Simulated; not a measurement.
Born–Oppenheimer molecular dynamics of BH4NO (7 atoms, charge 0, multiplicity 1). It starts from a relaxed structure.

Level of theory: RKS B3LYP-D4/def2-SVP.

```json
{
 "ensemble": "NVT, Nosé–Hoover chain",
 "time step": "0.5 fs",
 "steps asked": "250",
 "set temperature": "300 K",
 "thermostat": "time constant 20 fs, chain length 3",
 "seed": "780465"
}
```

First frame:

```xyz
7
Properties=species:S:1:pos:R:3
B 0.038 -0.036 -0.122
H -0.125 0.537 0.936
N 1.292 0.020 -0.748
H 1.480 -0.438 -1.633
H 2.078 0.521 -0.359
O -0.976 -0.737 -0.723
H -1.794 -0.714 -0.216
```

(1) What does the run give?

(2) What happens to the structure?

(3) How do temperature and energy run in time?

Results:

(1) All steps were run.

```json
{
  "steps done": "250",
  "time covered": "125 fs",
  "mean temperature over the second half": "321 K",
  "spread of the potential energy over the second half": "7.7 meV per atom",
  "mean potential energy of the second half above the start": "29.5 meV per atom"
}
```

The conserved energy stayed within 0.31 meV per atom of its start (net change 0.092 meV per atom), so the integration is sound. A run of 0.12 ps of so small a system gives no equilibrium averages.

(2) The same pairs are bonded in the first frame and the last. Pairs count as bonded within 1.25 times the sum of covalent radii (0.12 Å more for H–H). Another seed would give other details.

(3) 
```json
{"time (fs)": "0", "T (K)": "300", "potential energy less start (eV)": "0.000", "conserved less start (meV/atom)": "0.00"}
{"time (fs)": "6", "T (K)": "101", "potential energy less start (eV)": "0.131", "conserved less start (meV/atom)": "0.08"}
{"time (fs)": "12", "T (K)": "147", "potential energy less start (eV)": "0.111", "conserved less start (meV/atom)": "0.11"}
{"time (fs)": "18", "T (K)": "209", "potential energy less start (eV)": "0.102", "conserved less start (meV/atom)": "0.07"}
{"time (fs)": "24", "T (K)": "179", "potential energy less start (eV)": "0.156", "conserved less start (meV/atom)": "0.09"}
{"time (fs)": "30", "T (K)": "191", "potential energy less start (eV)": "0.185", "conserved less start (meV/atom)": "0.19"}
{"time (fs)": "36", "T (K)": "264", "potential energy less start (eV)": "0.168", "conserved less start (meV/atom)": "0.20"}
{"time (fs)": "42", "T (K)": "407", "potential energy less start (eV)": "0.096", "conserved less start (meV/atom)": "0.06"}
{"time (fs)": "48", "T (K)": "126", "potential energy less start (eV)": "0.287", "conserved less start (meV/atom)": "0.23"}
{"time (fs)": "54", "T (K)": "348", "potential energy less start (eV)": "0.156", "conserved less start (meV/atom)": "0.19"}
{"time (fs)": "60", "T (K)": "290", "potential energy less start (eV)": "0.208", "conserved less start (meV/atom)": "0.12"}
{"time (fs)": "66", "T (K)": "300", "potential energy less start (eV)": "0.215", "conserved less start (meV/atom)": "0.15"}
{"time (fs)": "72", "T (K)": "364", "potential energy less start (eV)": "0.194", "conserved less start (meV/atom)": "0.23"}
{"time (fs)": "78", "T (K)": "391", "potential energy less start (eV)": "0.193", "conserved less start (meV/atom)": "0.20"}
{"time (fs)": "84", "T (K)": "414", "potential energy less start (eV)": "0.182", "conserved less start (meV/atom)": "0.10"}
{"time (fs)": "90", "T (K)": "161", "potential energy less start (eV)": "0.342", "conserved less start (meV/atom)": "0.25"}
{"time (fs)": "96", "T (K)": "452", "potential energy less start (eV)": "0.159", "conserved less start (meV/atom)": "0.24"}
{"time (fs)": "102", "T (K)": "290", "potential energy less start (eV)": "0.249", "conserved less start (meV/atom)": "0.18"}
{"time (fs)": "108", "T (K)": "320", "potential energy less start (eV)": "0.208", "conserved less start (meV/atom)": "0.15"}
{"time (fs)": "114", "T (K)": "288", "potential energy less start (eV)": "0.192", "conserved less start (meV/atom)": "0.24"}
{"time (fs)": "120", "T (K)": "228", "potential energy less start (eV)": "0.182", "conserved less start (meV/atom)": "0.16"}
```

The run took 5.9 min on 1 thread of Arm Neoverse V1 (shared host), peak memory 0.1 GiB.
